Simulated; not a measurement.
Input file:

```yaml
crystal:
  periodic: [false, false, false]
  atoms:
    - {symbol: N, position_ang: [0.000000, -0.117899, 1.017231]}
    - {symbol: P, position_ang: [0.000000, 0.031932, -0.514503]}
    - {symbol: H, position_ang: [0.000000, 0.657116, 1.674759]}
basis:
  gaussian: {orbitals: 6-31G}
magnetization: {spin_polarized: true, initial_magnetization: 3}
correlation: {method: ccsdtq, electrons: outside_noble_gas}
```

```sh
$ dft run in.yaml --threads 2 --pin off --events-out ev --progress --plain --max-ram 16896MiB --backend cuda --devices 0, --max-vram 18GiB
```

Problem. Roughly how long does this take on 2 threads of AMD EPYC 7R13 with a shared H100 80 GB, shared host, and how much host memory?

Solution. 37 s wall and 0.9 GiB.

```
514 factors; integrals over basis functions are off by at most 4.4e-8 eV
mean field evaluation 1: about -10761.8549 eV, gradient 1.2e1 eV
mean field evaluation 2: about -10761.8608 eV, gradient 1.2e1 eV
mean field evaluation 4: about -10763.0168 eV, gradient 2.3e0 eV
mean field evaluation 8: about -10763.3771 eV, gradient 1.5e-1 eV
mean field evaluation 16: about -10763.3853 eV, gradient 2.7e-1 eV
mean field evaluation 32: about -10763.1716 eV, gradient 1.6e0 eV
mean field evaluation 64: about -10763.3719 eV, gradient 3.2e-1 eV
mean field evaluation 96: about -10763.3711 eV, gradient 5.1e-2 eV
mean field evaluation 128: about -10760.3472 eV, gradient 3.8e-3 eV
mean field -10763.47748735 eV, -395.5505019129 hartree, gradient 1.0e-6 eV, S^2 3.771272; 6 other end points of the search recorded, 0 dependent functions left out
determinant -10763.47748735 eV, -395.5505019129 hartree, with singles and doubles -10766.74786916 eV, -395.6706862278 hartree
determinant -10763.37813013 eV, -395.5468506027 hartree, with singles and doubles -10766.79172201 eV, -395.6722977903 hartree
determinant -10760.34722464 eV, -395.4354668804 hartree, with singles and doubles -10764.49932828 eV, -395.5880538745 hartree
determinant -10763.47748735 eV, -395.5505019129 hartree, with singles and doubles -10766.74798856 eV, -395.6706906157 hartree
determinant -10763.37813013 eV, -395.5468506027 hartree, with singles and doubles -10766.79607590 eV, -395.6724577930 hartree
6 core orbitals not correlated: weight in the atoms' cores, before any rotation towards them, 1.000 or more for the frozen orbitals, at most 0.000 for the correlated occupied ones
reference -10763.37813013 eV, -395.5468506027 hartree; 7, 4 occupied and 11, 14 virtual orbitals, 514 factors
second order -2.91312676 eV of doubles, -0.00000000 eV of singles
cycle   1  -3.18569663 eV  change   -2.7e-1 eV  update   6.0e-2
cycle   2  -3.40549030 eV  change   -2.2e-1 eV  update   2.9e-2
cycle   3  -3.46366872 eV  change   -5.8e-2 eV  update   2.1e-2
cycle   4  -3.47712760 eV  change   -1.3e-2 eV  update   1.4e-2
cycle   5  -3.48710024 eV  change   -1.0e-2 eV  update   8.6e-3
cycle   6  -3.49523417 eV  change   -8.1e-3 eV  update   5.2e-3
cycle   7  -3.49433848 eV  change    9.0e-4 eV  update   1.9e-3
cycle   8  -3.49555795 eV  change   -1.2e-3 eV  update   8.2e-4
cycle   9  -3.49598566 eV  change   -4.3e-4 eV  update   3.5e-4
cycle  10  -3.49582784 eV  change    1.6e-4 eV  update   1.8e-4
cycle  11  -3.49586526 eV  change   -3.7e-5 eV  update   8.9e-5
cycle  12  -3.49580461 eV  change    6.1e-5 eV  update   4.6e-5
cycle  13  -3.49581072 eV  change   -6.1e-6 eV  update   2.2e-5
cycle  14  -3.49581759 eV  change   -6.9e-6 eV  update   1.1e-5
cycle  15  -3.49581710 eV  change    4.9e-7 eV  update   5.7e-6
cycle  16  -3.49581481 eV  change    2.3e-6 eV  update   2.9e-6
cycle  17  -3.49581409 eV  change    7.2e-7 eV  update   1.6e-6
cycle  18  -3.49581394 eV  change    1.5e-7 eV  update   8.8e-7
Total energy: -10766.87394407 eV, -395.6753193953 hartree
```

For the same geometry and basis full CI lies 0.0 meV higher.
